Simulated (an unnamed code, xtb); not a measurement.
## Relative energy of two structures of C2HFO+

Structure X: a doublet given by its coordinates. Structure Y: the doublet with the links of `O[C+]=[C]F`. Both are isolated ions in the gas phase, relaxed with B3LYP/6-31G*; the shapes shown needn't be the lowest conformers.

X (Å):

```yaml
atoms:
  - { symbol: C, position_ang: [0.0699, 0.4801, 0.9677] }
  - { symbol: C, position_ang: [-0.3560, 0.2493, -0.2605] }
  - { symbol: F, position_ang: [-1.1412, -0.1227, -1.1555] }
  - { symbol: O, position_ang: [0.8666, 0.7734, -0.2706] }
  - { symbol: H, position_ang: [0.2796, 0.6114, 2.0235] }
```

Close contacts (Å): C1–C2 1.32, C1–O4 1.50, C2–F3 1.25, C2–O4 1.33, C1–H5 1.08.

Y (Å):

```json
{"atom": "C", "x (Å)": "-1.9523", "y (Å)": "-2.1759", "z (Å)": "-4.0044"}
{"atom": "C", "x (Å)": "-1.0372", "y (Å)": "-1.4357", "z (Å)": "-4.3997"}
{"atom": "F", "x (Å)": "-0.0399", "y (Å)": "-0.7153", "z (Å)": "-4.5793"}
{"atom": "O", "x (Å)": "-2.9905", "y (Å)": "-2.8824", "z (Å)": "-3.9439"}
{"atom": "H", "x (Å)": "-3.1620", "y (Å)": "-3.2991", "z (Å)": "-3.0616"}
```

Energies in hartree; the thermal terms are from B3LYP/6-31G* harmonic frequencies (ideal gas, rigid rotor, one conformer each, 298.15 K, 1 atm) and include the zero-point energy:

```
                              X           Y
E, CCSD(T)/def2-SVP  −250.578880  −250.582534
    E, MP2/def2-SVP  −250.540029  −250.542541
  E, MP2/def2-TZVPP  −251.005155  −251.004032
  zero-point energy     0.023818     0.024415
       H(298 K) − E     0.028646     0.030015
       G(298 K) − E    −0.002547    −0.001823
```

**Question.** Correct the CCSD(T) difference for the basis set by the MP2 change, then work out ΔE, ΔE₀, ΔH and ΔG for X → Y in kcal/mol (1 Eh = 627.51 kcal/mol) and the equilibrium ratio [Y]/[X].

**Answer.** 1. Differences Y − X: CCSD(T) −0.003654, MP2 in the small set −0.002512, MP2 in the large set +0.001123 Eh.
2. ΔE = −0.003654 + (+0.001123 − (−0.002512)) = −0.000019 Eh = −0.01 kcal/mol.
3. ΔE₀ = ΔE + ΔZPE = −0.000019 + (+0.000597) Eh = +0.36 kcal/mol.
4. ΔH = ΔE + (+0.001369) Eh = +0.85 kcal/mol.
5. ΔG = ΔE + (+0.000724) Eh = +0.44 kcal/mol, so ΔS = (ΔH − ΔG)/T = +5.7 J/(mol K).
6. kT = 0.9442 mEh, so K = [Y]/[X] = exp(−ΔG/kT) = exp(−0.75) ≈ 0.47.

The two are too close for this level to say which is favoured. An error of 1 kcal/mol in ΔG would change K by a factor of 5.4. Mirror images and further conformers aren't counted.

Other levels gave ΔE = −33.9 (GFN2-xTB); +2.9 (HF/STO-3G, GFN2-xTB geometries); −3.3 (r2SCAN-D4/def2-SVP, GFN2-xTB geometries); −0.6 (B3LYP/6-31G*); −4.7 (HF/def2-SVP); −1.6 (MP2/def2-SVP); −2.3 (CCSD(T)/def2-SVP) kcal/mol. Open shells are spin-unrestricted. The correlated steps freeze 4 core orbitals. Programs: unnamed code, xtb 6.7.1.

Wall-clock times with 5 atoms in the input: unnamed code (12 runs), 0.2 to 68 s each. They ran on one thread of AMD EPYC 7R43 (Zen 3). Each time covers all that its run computed. The hosts were shared, and the unnamed code was a development build.
